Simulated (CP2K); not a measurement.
# GFN0-xTB run of C3H6F2 (1,3-difluoropropane), part 2 of 2

CP2K 2026.2.

**3. The distorted shape at the same level**

The input, calc.inp:

```
&FORCE_EVAL
 METHOD Quickstep
 &DFT
  ! Quickstep
  &QS
   METHOD XTB
   EPS_DEFAULT 1.0E-10
   &XTB
    GFN_TYPE 0
    CHECK_ATOMIC_CHARGES F
   &END XTB
  &END QS
  ! isolated system
  &POISSON
   PERIODIC NONE
   POISSON_SOLVER ANALYTIC
  &END POISSON
  ! self-consistent field
  &SCF
   SCF_GUESS ATOMIC
   EPS_SCF 1.0E-07
   MAX_SCF 150
   ADDED_MOS 4
   &DIAGONALIZATION
    ALGORITHM STANDARD
   &END DIAGONALIZATION
   &MIXING
    METHOD DIRECT_P_MIXING
    ALPHA 0.4
   &END MIXING
   &SMEAR ON
    METHOD FERMI_DIRAC
    ELECTRONIC_TEMPERATURE [K] 300
   &END SMEAR
  &END SCF
  ! extra output
  &PRINT
   &MOMENTS
    PERIODIC F
    REFERENCE COM
    MAX_MOMENT 1
   &END MOMENTS
   &MO ON
    ENERGIES T
    OCCUPATION_NUMBERS T
    NDIGITS 6
    &EACH
     QS_SCF 0
    &END EACH
    ADD_LAST NUMERIC
   &END MO
   &HIRSHFELD OFF
   &END HIRSHFELD
  &END PRINT
 &END DFT
 ! structure
 &SUBSYS
  ! vacuum box
  &CELL
   ABC 11.9 11.6 10.8
   PERIODIC NONE
  &END CELL
  &COORD
   F     -1.896826     1.415582    -0.045158
   C     -0.750227     1.000143     0.251698
   C     -0.418564    -0.292901    -0.369792
   C      0.931861    -0.881572     0.036861
   F      2.018065    -0.101414    -0.328854
   H     -0.812077     0.963710     1.288241
   H     -0.051822     1.814087     0.016777
   H     -0.411485    -0.146375    -1.475262
   H     -1.185619    -0.986248    -0.143717
   H      1.026387    -0.961492     1.086537
   H      1.178319    -1.810397    -0.458387
  &END COORD
  &TOPOLOGY
   &CENTER_COORDINATES
   &END CENTER_COORDINATES
  &END TOPOLOGY
 &END SUBSYS
 ! extra output
 &PRINT
  &FORCES ON
  &END FORCES
 &END PRINT
&END FORCE_EVAL
&GLOBAL
 PROJECT_NAME calc
 RUN_TYPE ENERGY_FORCE
 PRINT_LEVEL MEDIUM
&END GLOBAL
```

Started as:

```bash
$ OMP_NUM_THREADS=1 cp2k.psmp -i calc.inp -o calc.out
```

Log:

```text
CP2K| version string:                                       CP2K version 2026.2
 CP2K| Input file name                                                  calc.inp

 GLOBAL| Basis set file name                                           BASIS_SET
 GLOBAL| Potential file name                                           POTENTIAL
 GLOBAL| Coordinate file name                                      __STD_INPUT__
 GLOBAL| Method name                                                        CP2K
 GLOBAL| Project name                                                       calc
 GLOBAL| Run type                                                   ENERGY_FORCE
 GLOBAL| FFT library                                                       FFTW3
 GLOBAL| Diagonalization library                                       ScaLAPACK
 GLOBAL| Global print level                                               MEDIUM
 GLOBAL| Total number of message passing processes                             1
 GLOBAL| Number of threads for this process                                    1
 GLOBAL| CPU model name                                                  UNKNOWN

 CELL| Volume [angstrom^3]:                                          1490.832000
 CELL| Vector a [angstrom]:      11.900     0.000     0.000   |a| =    11.900000
 CELL| Vector b [angstrom]:       0.000    11.600     0.000   |b| =    11.600000
 CELL| Vector c [angstrom]:       0.000     0.000    10.800   |c| =    10.800000
 CELL| Angle (b,c), alpha [degree]:                                    90.000000
 CELL| Angle (a,c), beta  [degree]:                                    90.000000
 CELL| Angle (a,b), gamma [degree]:                                    90.000000
 CELL| Numerically orthorhombic:                                             YES
 CELL| Periodicity                                                          NONE

 GENERATE|  Preliminary Number of Bonds generated:                             0
 GENERATE|  Achieved consistency in connectivity generation.

 xTB| Parameter file                                             xTB0_parameters
 xTB| Basis expansion STO-NG                                                   6
 xTB| Basis expansion STO-NG for Hydrogen                                      4
 xTB| Repulsive pair potential accuracy                               0.1000E-09
 xTB| Repulsive enhancement factor                                     -0.090000
 xTB| Halogen interaction potential                                            T
 xTB| Halogen interaction potential cutoff radius                         20.000
 xTB| Nonbonded interactions                                                   F
 xTB| vdW potential type:                                                  DFTD4
 xTB| D4 Dispersion: Parameter                                         dftd3.dat
 xTB| Huckel constants ks kp kd                        2.000     2.487     2.270
 xTB| Huckel constants ksp k2sh                                  2.243     1.124
 xTB| Mataga-Nishimoto exponent                                            2.000
 xTB| Repulsion potential exponent                                         1.500
 xTB| Coordination number scaling kcn(s) kcn(p) kc     0.006    -0.003    -0.005
 xTB| Electronegativity scaling                                            0.000
 xTB| Halogen potential scaling kxr kx2                          1.300     0.440
 xTB| SCC mixer:                                                       NONE
 xTB| tblite accuracy:                                                 1.000E+00
 xTB| tblite SCC mixer damping:                                            0.400
 xTB| tblite SCC mixer iterations:                                           250
 xTB| tblite SCC mixer memory:                                               250
 xTB| tblite SCC mixer solver:                                         GVD
 xTB| tblite SCC mixer omega0:                                         1.000E-02
 xTB| tblite SCC mixer min weight:                                     1.000E+00
 xTB| tblite SCC mixer max weight:                                     1.000E+05
 xTB| tblite SCC mixer weight factor:                                  1.000E-02

 vdW POTENTIAL|                                                   Pair Potential
 vdW POTENTIAL|          DFT-D4(Version 4.0)
 vdW POTENTIAL|          see
 vdW POTENTIAL|          E. Caldeweyher et al, PCCP 22: 8499 (2020)
 vdW POTENTIAL|          E. Caldeweyher et al, JCP 150: 154122 (2019)
 vdW POTENTIAL|          E. Caldeweyher et al, JCP 147: 034112 (2017)

 ATOMIC KIND INFORMATION

  1. Atomic kind: F                                     Number of atoms:       2

     Orbital Basis Set                                           Fluorine_STO-6G

       Number of orbital shell sets:                                           2
       Number of orbital shells:                                               2
       Number of primitive Cartesian functions:                               12
       Number of Cartesian basis functions:                                    4
       Number of spherical basis functions:                                    4
       Norm type:                                                              2

     AE Potential information for                                       Fluorine
       Gaussian exponent of the core charge distribution:               3.858025
       Electronic configuration (s p d ...):                       2   5   0   0

  2. Atomic kind: C                                     Number of atoms:       3

     Orbital Basis Set                                             Carbon_STO-6G

       Number of orbital shell sets:                                           2
       Number of orbital shells:                                               2
       Number of primitive Cartesian functions:                               12
       Number of Cartesian basis functions:                                    4
       Number of spherical basis functions:                                    4
       Norm type:                                                              2

     AE Potential information for                                         Carbon
       Gaussian exponent of the core charge distribution:               3.373250
       Electronic configuration (s p d ...):                       2   2   0   0

  3. Atomic kind: H                                     Number of atoms:       6

     Orbital Basis Set                                           Hydrogen_STO-4G

       Number of orbital shell sets:                                           2
       Number of orbital shells:                                               2
       Number of primitive Cartesian functions:                               16
       Number of Cartesian basis functions:                                    2
       Number of spherical basis functions:                                    2
       Norm type:                                                              2

     AE Potential information for                                       Hydrogen
       Gaussian exponent of the core charge distribution:              12.500000
       Electronic configuration (s p d ...):                       1   0   0   0

 MOLECULE KIND INFORMATION

 All atoms are their own molecule, skipping detailed information

 TOTAL NUMBERS AND MAXIMUM NUMBERS

  Total number of            - Atomic kinds:                                   3
                             - Atoms:                                         11
                             - Shell sets:                                    22
                             - Shells:                                        22
                             - Primitive Cartesian functions:                156
                             - Cartesian basis functions:                     32
                             - Spherical basis functions:                     32

  Maximum angular momentum of the orbital basis functions:                     1

 MODULE QUICKSTEP: ATOMIC COORDINATES IN ANGSTROM

   Atom Kind Element         X             Y             Z       Z(eff)     Mass
      1    1 F     9      3.992555      7.213737      5.448353   7.0000  18.9984
      2    2 C     6      5.139154      6.798298      5.745209   4.0000  12.0107
      3    2 C     6      5.470817      5.505254      5.123719   4.0000  12.0107
      4    2 C     6      6.821242      4.916583      5.530372   4.0000  12.0107
      5    1 F     9      7.907446      5.696741      5.164657   7.0000  18.9984
      6    3 H     1      5.077304      6.761865      6.781752   1.0000   1.0079
      7    3 H     1      5.837559      7.612242      5.510288   1.0000   1.0079
      8    3 H     1      5.477895      5.651780      4.018249   1.0000   1.0079
      9    3 H     1      4.703762      4.811907      5.349794   1.0000   1.0079
     10    3 H     1      6.915768      4.836663      6.580048   1.0000   1.0079
     11    3 H     1      7.067699      3.987758      5.035124   1.0000   1.0079

                        added MOs                                         4    0
                        --------------------------------------------------------
                        Smear method:                                FERMI_DIRAC
                        Electronic temperature [K]:                        300.0
                        Electronic temperature [a.u.]:                  9.50E-04
                        Accuracy threshold:                             1.00E-10
                        --------------------------------------------------------
                        No outer SCF

 PW_GRID| Information for grid number                                          1
 PW_GRID| Cutoff [a.u.]                                                      1.0
 PW_GRID| spherical cutoff:                                                   NO
 PW_GRID|   Bounds   1             -6       5                Points:          12
 PW_GRID|   Bounds   2             -4       4                Points:           9
 PW_GRID|   Bounds   3             -4       4                Points:           9
 PW_GRID| Volume element (a.u.^3)   10.35         Volume (a.u.^3)     10060.6331
 PW_GRID| Grid span                                                    FULLSPACE

 POISSON| Solver                                                        ANALYTIC
 POISSON| Periodicity                                                       NONE

 EEQ| Molecular solver time[s]                                             0.000

 Extrapolation method: initial_guess

 Number of electrons:                                                         32
 Number of occupied orbitals:                                                 16
 Number of molecular orbitals:                                                20

 Number of orbital functions:                                                 32
 Number of independent orbital functions:                                     32

 MO| EIGENVALUES AND OCCUPATION NUMBERS
 MO|
 MO|  Index      Eigenvalue [a.u.]        Eigenvalue [eV]             Occupation
 MO|      1              -0.829328             -22.567150               2.000000
 MO|      2              -0.813991             -22.149816               2.000000
 MO|      3              -0.625052             -17.008543               2.000000
 MO|      4              -0.597480             -16.258254               2.000000
 MO|      5              -0.592325             -16.117976               2.000000
 MO|      6              -0.560439             -15.250315               2.000000
[... 12 lines of this table left out ...]
 MO|     19              -0.108336              -2.947984               0.000000
 MO|     20              -0.100554              -2.736221               0.000000
 MO| Sum:                                                              32.000000
 MO| E(Fermi):           -0.167915 a.u.         -4.569198 eV
 MO| Band gap:            0.286204 a.u.          7.788009 eV

 Diagonalization                       Time:      0.00            -17.3855928680
  Core Hamiltonian energy:                                    -17.50684497693025
  Repulsive potential energy:                                   0.18085771700396
  SRB Correction energy:                                       -0.02095180187998
  Charge equilibration energy:                                 -0.05735103562364
  Dispersion energy:                                           -0.00225457246141
  Electronic entropic energy:                                  -0.00000000000000
  Fermi energy:                                                -0.16791495928492

  Total energy:                                               -17.38559286801134

 MULLIKEN POPULATION ANALYSIS

  # Atom   Element   Kind        Atomic population                    Net charge
       1     F          1                 7.254182                     -0.254182
       5     F          1                 7.322456                     -0.322456
       2     C          2                 3.610665                      0.389335
       3     C          2                 3.923070                      0.076930
       4     C          2                 3.590974                      0.409026
       6     H          3                 1.053723                     -0.053723
       7     H          3                 1.071188                     -0.071188
       8     H          3                 1.052548                     -0.052548
       9     H          3                 1.027888                     -0.027888
      10     H          3                 1.044727                     -0.044727
      11     H          3                 1.048581                     -0.048581
 # Total charge                          32.000000                     -0.000000

 TB_DIPOLE| Dipole type                                             non-periodic
 TB_DIPOLE| Ref. Point [Bohr]      11.11042100      11.46991074      10.19799329
 TB_DIPOLE| Moment [a.u.]          -0.21331419      -0.63420003       0.35326757
 TB_DIPOLE| Moment [Debye]         -0.54219055      -1.61197552       0.89791651
 TB_DIPOLE| Derivative [a.u.]       0.00000000       0.00000000       0.00000000

 MO| EIGENVALUES AND OCCUPATION NUMBERS
 MO|
 MO|  Index      Eigenvalue [a.u.]        Eigenvalue [eV]             Occupation
 MO|      1              -0.829328             -22.567150               2.000000
 MO|      2              -0.813991             -22.149816               2.000000
 MO|      3              -0.625052             -17.008543               2.000000
 MO|      4              -0.597480             -16.258254               2.000000
 MO|      5              -0.592325             -16.117976               2.000000
 MO|      6              -0.560439             -15.250315               2.000000
[... 12 lines of this table left out ...]
 MO|     19              -0.108336              -2.947984               0.000000
 MO|     20              -0.100554              -2.736221               0.000000
 MO| Sum:                                                              32.000000
 MO| E(Fermi):           -0.167915 a.u.         -4.569198 eV
 MO| Band gap:            0.286204 a.u.          7.788009 eV

 EEQ| Molecular solver time[s]                                             0.000
 EEQ| Molecular solver time[s]                                             0.000

 ENERGY| Total FORCE_EVAL ( QS ) energy [hartree]            -17.385592868011340

 FORCES| Atomic forces [hartree/bohr]
 FORCES|   Atom     x               y               z               |f|
 FORCES|      1 -1.12142018E-01  3.42556961E-02 -4.61516625E-02   1.26012939E-01
 FORCES|      2  9.14992881E-02  5.29167111E-05  1.53991962E-02   9.27860860E-02
 FORCES|      3  3.09744764E-02 -2.75951542E-03 -3.45341429E-02   4.64719285E-02
 FORCES|      4  1.14327001E-02  1.57356589E-02 -2.12621602E-02   2.88166107E-02
 FORCES|      5 -1.69259441E-02  3.94636478E-03  1.86070764E-05   1.73799231E-02
 FORCES|      6  1.22010035E-02 -1.36101932E-02  5.24924107E-02   5.55837659E-02
[... 4 lines of this table left out ...]
 FORCES|     11 -9.14362083E-03 -1.02511887E-02 -1.76244057E-03   1.38491469E-02
 FORCES| Sum     1.57859836E-16 -1.54390389E-16 -3.19622800E-16
 FORCES| Total atomic force                                       3.88477612E-16

 MEMORY| Estimated peak process memory [MiB]                                 140

 -------------------------------------------------------------------------------
 ----                             MULTIGRID INFO                            ----
 -------------------------------------------------------------------------------
 total grid count     :          1640              cutoff [a.u.]            1.00

 -------------------------------------------------------------------------------
 -                                                                             -
 -                                T I M I N G                                  -
 -                                                                             -
 -------------------------------------------------------------------------------
 SUBROUTINE                       CALLS  ASD         SELF TIME        TOTAL TIME
                                MAXIMUM       AVERAGE  MAXIMUM  AVERAGE  MAXIMUM
 CP2K                                 1  1.0    0.003    0.003    0.018    0.018
 qs_forces                            1  2.0    0.000    0.000    0.008    0.008
 qs_init_subsys                       1  2.0    0.002    0.002    0.007    0.007
 qs_energies                          1  3.0    0.000    0.000    0.006    0.006
 build_gfn0_xtb_matrices              2  4.0    0.002    0.002    0.003    0.003
 parser_read_line                   370  3.0    0.000    0.000    0.003    0.003
 parser_read_line_low                 3  4.0    0.003    0.003    0.003    0.003
 cp_dbcsr_plus_fm_fm_t                3  7.0    0.000    0.000    0.002    0.002
 qs_energies_init_hamiltonians        1  4.0    0.000    0.000    0.002    0.002
 init_scf_run                         1  4.0    0.000    0.000    0.002    0.002
 dbcsr_multiply_generic               3  8.0    0.000    0.000    0.002    0.002
 calculate_dm_sparse                  2  6.5    0.000    0.000    0.001    0.001
 scf_env_initial_rho_setup            1  5.0    0.000    0.000    0.001    0.001
 calculate_first_density_matrix       1  6.0    0.000    0.000    0.001    0.001
 do_nonscf                            1  4.0    0.000    0.000    0.001    0.001
 -------------------------------------------------------------------------------

 -------------------------------------------------------------------------------
```

It took 0.26 s on 1 thread of Arm Neoverse V1, shared host.

**4. Summary of results**

This closing draws on all 2 parts.

Level: GFN0-xTB.

| quantity | value |
| --- | --- |
| first shape: total energy | -17.40809 Eh |
| first shape: dipole moment (from atomic charges alone) | 2.11 D |
| first shape: HOMO energy | -11.68 eV |
| first shape: LUMO energy | -3.78 eV |
| first shape: HOMO–LUMO gap | 7.90 eV |
| first shape: dispersion energy | -5.94 kJ/mol |
| first shape: largest force on an atom | 1.054 eV/Å |
| distorted shape: total energy | -17.38559 Eh |
| distorted shape: dipole moment (from atomic charges alone) | 1.92 D |
| distorted shape: HOMO energy | -11.48 eV |
| distorted shape: LUMO energy | -3.69 eV |
| distorted shape: HOMO–LUMO gap | 7.79 eV |
| distorted shape: dispersion energy | -5.92 kJ/mol |
| distorted shape: largest force on an atom | 6.480 eV/Å |
| energy change with the atoms displaced | 0.612 eV |

What this shows: With the atoms displaced the energy rises by 0.61 eV (59.1 kJ/mol). The first shape isn't relaxed at this level, so the change isn't measured from a minimum. The largest force (first shape) is 1.05 eV/Å: the shape isn't a stationary point for this species at this level. The dipole (first shape) comes from point charges on the atoms alone, without atomic dipoles, so it is partial. The dipole (distorted shape) comes from point charges on the atoms alone, without atomic dipoles, so it is partial.
